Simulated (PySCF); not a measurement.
**Electronic absorption of 2-pentanol**

Compound: 2-pentanol, C5H12O.
SMILES: `CCC[C@@H](C)O`

Level of theory: TDDFT PBE0/def2-SVPD, vertical, gas phase, core orbitals frozen in the response (PySCF 2.14.0, density-fitted response routines). One conformer (not necessarily the lowest) at the GFN2-xTB geometry, without solvent, vibrations or thermal averaging. Torsions of this conformer, `[CH3:1][CH2:2][CH2:3][C@@H:4]([CH3:5])[OH:6]`: C1–C2–C3–C4 180°, C2–C3–C4–C5 176°, H–O6–C4–C3 -174°.

```csv
state,E (eV),ν̃ (cm⁻¹),f,"main configurations (H = HOMO, L = LUMO)"
S1,6.94,55970,0.0091,H→L (92%)
S2,8.03,64810,0.012,"H→L+1 (78%), H→L+3 (10%)"
S3,8.15,65760,0.020,"H-1→L (86%), H→L+2 (10%)"
S4,8.17,65920,0.044,"H→L+2 (83%), H-1→L (9%)"
S5,8.29,66830,0.056,"H→L+3 (84%), H→L+1 (11%)"
S6,8.73,70380,0.0077,"H-2→L (84%), H-2→L+1 (12%)"
```

Triplets (Tamm–Dancoff): T1 6.66 eV, H→L (88%); T2 7.84 eV, H→L+3 (46%), H→L+1 (32%).

The lowest singlet comes at 179 nm (670 kJ/mol) in the vacuum ultraviolet; it is weak; its leading configuration is HOMO→LUMO (92%). The most intense listed level is S5 at 8.29 eV (150 nm, f = 0.056), 1.35 eV above S1. Löwdin shares by element: HOMO oxygen 57%, carbon 23% or more, hydrogen 9% or more; LUMO carbon 24% or more, oxygen 23%, hydrogen 15% or more (atoms not listed hold the other 38%). Orbital energies (eV): HOMO-3 -9.38, HOMO-2 -9.12, HOMO-1 -8.73, HOMO -7.81, LUMO 0.57, LUMO+1 1.16, LUMO+2 1.43. The listed states span 1.79 eV, and the widest gap between neighbours is 1.10 eV (S1 to S2). Of the 6 states listed, 4 reach f = 0.01 and none stays under 0.0005. Singlets were solved by full linear response, triplets in the Tamm–Dancoff approximation.

On one thread, Arm Neoverse V2 (aarch64), shared host with 96 logical CPUs at a one-minute load of 63, this took 29 s of wall time and 0.88 GiB of memory at its peak.

Without π bonds the low states may be Rydberg-like; a valence basis with one diffuse set may place them up to an eV too high.
